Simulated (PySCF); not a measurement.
# Li2 (SMILES [Li][Li]): levels of theory compared

Aim: a comparison of 6 runs (PBE/6-31G, PBE0/6-31G, MP2/6-31G, BCCD(T)/6-31G, NEVPT2(2,2)/6-31G, FCI/6-31G) of Li2. The job is set up through a Python script.

The results are computed with PySCF 2.14.0.

2 further runs of the same task are left out: 2 set aside as unsound or not needed.

**1. The structure to begin with**

Li2: 2 atoms, total charge 0, spin state singlet. As SMILES, `[Li][Li]`. Geometry: the measured bond length.

Bond lengths: Li1–Li2 2.673 Å.

**2. The energy at PBE/6-31G (run 1)**

Contents of run.py:

```python
from pyscf import gto, dft

system = gto.M(
    atom='''
Li     0.000000     0.000000     0.000000
Li     0.000000     0.000000     2.672900
''',
    basis='6-31g',
    max_memory=1860,
    verbose=3,
)

myscf = dft.RKS(system, xc='pbe')
myscf.conv_tol = 1e-10
myscf.grids.level = 5
myscf.kernel()
if not myscf.converged:
    myscf = myscf.newton().run(myscf.mo_coeff, myscf.mo_occ)

energy = myscf.e_tot
print('E(%s) = %.9f' % ('PBE', energy))
```

On the command line:

```console
$ OMP_NUM_THREADS=1 python run.py
```

What it wrote:

```text
converged SCF energy = -14.9505245182837
E(PBE) = -14.950524518
```

Run time: 1 s. Hardware: 1 thread of Arm Neoverse V2, shared host; peak memory 0.16 GiB.

**3. The energy at PBE0/6-31G (run 2)**

Contents of job.py:

```python
# lithium dimer
from pyscf import gto, dft

system = gto.Mole()
system.atom = '''
Li   0.000000   0.000000   0.000000
Li   0.000000   0.000000   2.672900
'''
system.verbose = 3
system.max_memory = 1860
system.spin = 0
system.basis = '6-31g'
system.build()

mf = dft.RKS(system, xc='pbe0')
mf.conv_tol = 1e-10
mf.grids.level = 5
mf.kernel()
if not mf.converged:
    mf = mf.newton().run(mf.mo_coeff, mf.mo_occ)

e_tot = mf.e_tot
print('Final energy', e_tot)
```

On the command line:

```console
$ OMP_NUM_THREADS=1 python job.py
```

What it wrote:

```text
converged SCF energy = -14.9601905615155
Final energy -14.960190561515457
```

Run time: 0.96 s. Hardware: 1 thread of Arm Neoverse V2, shared host; peak memory 0.16 GiB.

Runs 3 to 5 aren't shown in full; the table further down has their settings and results.

**4. The energy at FCI/6-31G (run 6)**

Contents of input.py:

```python
from pyscf import gto, scf, mcscf
from pyscf import fci

mol = gto.M(
    atom=[
    ('Li', (0.000000, 0.000000, 0.000000)),
    ('Li', (0.000000, 0.000000, 2.672900)),
],
    basis='6-31g',
    verbose=3,
    charge=0,
    max_memory=1860,
)

mf = scf.RHF(mol)
mf.conv_tol = 1e-10
mf.kernel()
if not mf.converged:
    mf = mf.newton().run(mf.mo_coeff, mf.mo_occ)

cas = mcscf.CASCI(mf, mf.mo_coeff.shape[-1] - 0, (mol.nelec[0] - 0, mol.nelec[1] - 0))  # full CI above the frozen core
cas.fcisolver = fci.direct_spin0.FCI(mol)  # even spin states alone
cas.kernel()
print('<S^2> = %.4f' % cas.fcisolver.spin_square(cas.ci, cas.ncas, cas.nelecas)[0])
e_final = cas.e_tot
print(f'total energy: {e_final:.8f} hartree')
```

On the command line:

```console
$ OMP_NUM_THREADS=1 python input.py
```

What it wrote:

```text
converged SCF energy = -14.8657123463
CASCI E = -14.8935280371712  E(CI) = -16.6753361475681  S^2 = 0.0000000
<S^2> = 0.0000
total energy: -14.89352804 hartree
```

Run time: 20 s. Hardware: 1 thread of Arm Neoverse V2, shared host; peak memory 0.24 GiB.

**5. All runs side by side**

```csv
run,level,integration grid,frozen core orbitals,energy (Eh),dipole moment (D) of the reference,HOMO energy (eV),LUMO energy (eV),wall time
1,PBE/6-31G,5,–,-14.950525,0.00,-3.17,-1.70,1 s
2,PBE0/6-31G,5,–,-14.960191,0.00,-3.73,-1.21,0.96 s
3,MP2/6-31G,–,0,-14.882053,0.00,-4.84,0.47,0.52 s
4,BCCD(T)/6-31G,–,0,-14.893524,–,–,–,0.78 s
5,"NEVPT2(2,2)/6-31G",–,–,-14.881931,0.00,-4.84,0.47,0.6 s
6,FCI/6-31G,–,0,-14.893528,0.00,-4.84,0.47,20 s
```

**6. Summary of results**

| quantity | value |
| --- | --- |
| run 6: total energy | -14.89353 Eh |
| run 6: dipole moment (Hartree–Fock density) | 0.00 D |
| run 6: HOMO energy (Hartree–Fock orbitals) | -4.84 eV |
| run 6: LUMO energy (Hartree–Fock orbitals) | 0.47 eV |
| run 6: HOMO–LUMO gap (Hartree–Fock orbitals) | 5.32 eV |
| run 6: correlation energy | -27.8 mEh |

Against full CI in this basis: MP2 +11.5 mEh; BCCD(T) +0.0 mEh; NEVPT2(2,2) +11.6 mEh. Totals of different functionals can't be ranked against each other. All runs together took 24 s, the longest 20 s.
